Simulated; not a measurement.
# SiP (quartet): inputs that go wrong

2 inputs are run for SiP (quartet) as typed; the log has to tell whether the result can be used and what must change.

Computed with an electronic-structure code, Gaussian basis. Level: the settings change from run to run.

16 further runs of the same task are left out: 5 that didn't finish, 11 set aside as unsound or not needed.

## Step 1: The system

The geometry is a PBE0/def2-TZVP stationary point (not a proven minimum).

2 atoms, charge 0, spin multiplicity 4.

Atoms are counted from 1 here; the program's logs count them from 0.

Bond lengths: Si1–P2 2.343 Å.

Coordinates:

```xyz
2

Si    0.00000    0.00000    0.00000
P     0.00000    0.00000    2.34300
```

## Step 2: Try 1

Input file in.yaml:

```yaml
crystal:
  periodic: [false, false, false]
  atoms:
    - {symbol: Si, position_ang: [0.000000, 0.000000, 0.000000]}
    - {symbol: P, position_ang: [0.000000, 0.000000, 2.343000]}
basis:
  gaussian: {orbitals: 6-31G}
magnetization: {spin_polarized: false, initial_magnetization: 3}
hamiltonian: {xc: {name: r2SCAN}}
correlation: {method: fic_mrcisd_q, electrons: valence}
```

On the command line:

```sh
$ dft run in.yaml --threads 1 --pin off --events-out ev --progress --plain --max-ram 2393MiB
```

The log of the run:

```text
Error: this correlation method needs an active space: name one as the reference
```

It took 0.03 s on 1 thread of Intel Xeon Platinum 8259CL at 2.50GHz, shared host.

**Diagnosis.** The run was refused. This method needs an active space and has none. To mend it, add an active_space block.

## Step 3: Try 2

Input file in.yaml:

```yaml
crystal:
  periodic: [false, false, false]
  atoms:
    - {symbol: Si, position_ang: [0.000000, 0.000000, 0.000000]}
    - {symbol: P, position_ang: [0.000000, 0.000000, 2.343000]}
basis:
  gaussian: {orbitals: cc-pVTZ, point_charges: [{charge: 1.00, position_ang: [2.704, 0.125, 0.611]}]}
magnetization: {spin_polarized: false, initial_magnetization: 3}
hamiltonian: {xc: {name: r2SCAN}, pseudopotentials: {relativity: none}}
correlation: {method: sc_nevpt2, electrons: outside_noble_gas}
```

The command is unchanged.

The log of the run:

```text
Error: this correlation method needs an active space: name one as the reference
```

It took 0.03 s on 1 thread of Intel Xeon Platinum 8259CL at 2.50GHz, shared host.

**Diagnosis.** The run was refused. This method needs an active space and has none. Cure: add an active_space block.

## Step 4: Summary

```csv
try,level,ended,cause,time
1,'fic_mrcisd_q'/6-31G,refused,this method needs an active space and has none,0.03 s
2,'sc_nevpt2'/cc-pVTZ,refused,this method needs an active space and has none,0.03 s
```

2 refused.
